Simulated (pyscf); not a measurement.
# Multi-bond step: H₂B–CH₃ + H₂C=CH₂ -> H₂B–CH₃ + H₂ + HC≡CH

Gas phase, singlet surface, charge 0. Bonds broken: B2–H6, C8–H10, C9–H12. Bonds formed: B2–H12, H6–H10. Single points on ωB97X-D3(BJ)/def2-SVP structures (PySCF, gas phase).

Transition state (Å):

```xyz
13

C      0.4881    -0.8744     0.9084
B      0.7530     0.6875     1.0381
H      0.2840    -1.2831     1.9147
H     -0.3662    -1.1375     0.2637
H      1.3813    -1.4061     0.5384
H      0.8758     1.3161    -0.2213
H      1.7502     1.0476     1.6380
C     -1.3833     1.5217    -0.9174
C     -1.7349     1.5623     0.2738
H      0.0344     1.3030    -0.6386
H     -1.6310     1.5726    -1.9710
H     -0.2885     1.4165     1.1903
H     -2.3002     1.6225     1.1922
```

One imaginary mode, 1406i cm⁻¹; descent along it reached the two sides named, in the forms told below.

```tsv
bond	change	reactant side (Å)	saddle	product side
B2–H6	breaks	1.214	1.413	1.515
C8–H10	breaks	1.095	1.461	2.9
C9–H12	breaks	1.093	1.718	3.2
B2–H12	forms	2.8	1.280	1.218
H6–H10	forms	2.573	0.939	0.802
```

Electronic energies relative to the separated reactants (kJ/mol):

| level | barrier | reaction energy | reverse barrier |
|---|---|---|---|
| ωB97X-D3(BJ)/def2-TZVP | 354.7 | +222.3 | 132.3 |
| PBE/def2-TZVP | 297.2 | +218.7 | 78.6 |
| r²SCAN/def2-TZVP | 313.4 | +220.3 | 93.1 |
| B3LYP-D3(BJ)/def2-TZVP | 333.7 | +213.6 | 120.1 |
| PBE0-D3(BJ)/def2-TZVP | 324.8 | +233.0 | 91.8 |
| M06-2X/def2-TZVP | 346.3 | +206.8 | 139.5 |
| ωB97M-D3(BJ)/def2-TZVP | 343.0 | +213.8 | 129.2 |
| HF/def2-TZVP | 477.4 | +214.5 | 262.9 |

With ωB97M-D3(BJ)/def2-TZVP energies and thermal terms (ideal gas, 1 atm, RRHO with modes under 100 cm⁻¹ raised to 100, one conformer, R ln 2 for chiral ones without a mode under 150 cm⁻¹), in kJ/mol:

```tsv
T (K)	ΔH‡	ΔG‡	ΔH	ΔG
298	323.2	368.6	+185.8	+152.8
600	327.2	413.2	+192.6	+116.5
900	332.5	455.1	+195.8	+77.6
1200	337.7	495.1	+196.6	+38.0
```

On the reactant side the descent ends in a complex (not fully relaxed), 18.5 kJ/mol under the separated species and 373.1 kJ/mol under the saddle at ωB97X-D3(BJ)/def2-TZVP. On the product side it ends with the new H₂ still bound to boron (B2–H6 1.515 Å, H6–H10 0.802 Å), not free; the reaction energies above are for the separated products. This is the saddle that the search found; another between the same sides may lie lower.
